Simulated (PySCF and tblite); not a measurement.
C₃H₄FN, numbered as in [N:1]#[C:2][CH2:3][CH2:4][F:5]. Level: PBE0-D3(BJ)/pcSseg-1//PBE0-D3(BJ)/def2-SVP, thermal terms from GFN2-xTB, symmetry numbers and mirror pairs counted. Conformers within 3 kcal/mol (GFN2-xTB free energy) were kept, 3 at most. GIAO shieldings: PBE0/pcSseg-1. Shifts are against TMS (¹H), TMS (¹³C), CFCl3 (¹⁹F), NH3 (¹⁵N) at the same level. Programs: PySCF with density fitting and tblite.

Torsions listed: C2–C3–C4–F5. Of a mirror pair one member is shown.

```json
{"conformer": "1", "shape": "180°", "point group": "Cs", "mirror pair": "no", "ΔE(DFT)": "0.00", "Δ(G−E) at 298.15 K": "0.00", "δ H3 (ppm)": "2.50"}
{"conformer": "2", "shape": "63°", "point group": "C1", "mirror pair": "yes", "ΔE(DFT)": "0.50", "Δ(G−E) at 298.15 K": "0.00", "δ H3 (ppm)": "2.29"}
```

Energies in kcal/mol; the thermal term leaves out symmetry numbers and mirror images.

(1) Work out the weights at 298.15 K and the ¹H shift of H3 under fast exchange.

## Answers

(1) RT = 0.592 kcal/mol. Each conformer gets RT ln(σ/g), with σ the rotational symmetry number and g = 2 for a mirror pair: 1: σ = 1, g = 1, G = 0.00 + 0.00 + 0.00 = 0.00, 0.00 above the lowest, exp(−ΔG/RT) = 1.000; 2: σ = 1, g = 2, G = 0.50 + 0.00 − 0.41 = 0.09, 0.09 above the lowest, exp(−ΔG/RT) = 0.863. The sum is 1.863, so the weights are 53.7, 46.3 %. The averaged shift is 2.40 ppm. At 298.15 K the leading conformer alone gives 2.50 ppm and bare DFT energies give 2.43 ppm.


¹⁵N shifts are against a computed isolated NH3 molecule, about 20 ppm from the liquid.

Run time: the calculation behind this (9 atoms in its input) needed 71 s of wall time on one thread of Arm Neoverse V2. The host was shared with other jobs, which can slow a run.
